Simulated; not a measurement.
# Sr3Pb: from a trial structure to a relaxed crystal

Level of theory: DFT r2SCAN, scalar-relativistic, plane waves, PAW. Cutoff 500 eV, Γ-centred k mesh, Gaussian smearing, no spin polarisation in the final step.

Sr3Pb was placed on the Li3N structure type (P6/mmm, No. 191), with Pb in place of N, Sr in place of Li, at a guessed volume.

```xyz
4
Lattice="5.6200 0.0000 0.0000 -2.8100 4.8670 0.0000 0.0000 0.0000 5.9313" Properties=species:S:1:pos:R:3 pbc="T T T"
Sr    0.0000    0.0000    2.9657
Sr    0.0000    3.2447    0.0000
Sr    2.8100    1.6223    0.0000
Pb    0.0000    0.0000    0.0000
```

Cell and atoms relax at zero pressure; the relaxation can't lower the symmetry of the start. After a coarse first stage the cell is made exact in the group found at 0.06 Å.

The zero of energy is the elements' standard structures at the same level; no fitted shifts are applied.

**Question.** Which crystal results?

**Answer.** It keeps P6/mmm (No. 191). The result has the Li3N structure. Conventional cell: a = 6.049 Å, c = 6.565 Å. Sr on Wyckoff site b (1 atom of the primitive cell) is coordinated by 2 Pb at 3.28 Å; Sr on Wyckoff site c (2 atoms of the primitive cell) has 3 Pb at 3.49 Å and 3 Sr at 3.49 Å; Pb has 2 Sr at 3.28 Å and 6 Sr at 3.49 Å.

Space group P6/mmm (No. 191). a = 6.049 Å, b = 6.049 Å, c = 6.565 Å, α = 90.00°, β = 90.00°, γ = 120.00°
```json
{"atom": "Sr", "site": "1b", "symmetry": "6/mmm", "x": "0.0000", "y": "0.0000", "z": "0.5000"}
{"atom": "Sr", "site": "2c", "symmetry": "-6m2", "x": "0.3333", "y": "0.6667", "z": "0.0000"}
{"atom": "Pb", "site": "1a", "symmetry": "6/mmm", "x": "0.0000", "y": "0.0000", "z": "0.0000"}
```

**Question.** What are its volume, energy, density and gap?

**Answer.** The volume per atom is 52.00 Å³. The density is 3.75 g/cm³. The energy over the elements is -0.22 eV/atom. The gap on the 12×12×8 mesh is 0 eV (a metal).

The final run used a 12×12×8 mesh on its 4-atom cell and 0.10 eV smearing. The k mesh leaves about 4 meV/atom of noise in metals. Spin–orbit coupling is left out. Symmetry constrained the relaxation, so the result can be a saddle point. The steps took of the order of 6 core-minutes in all.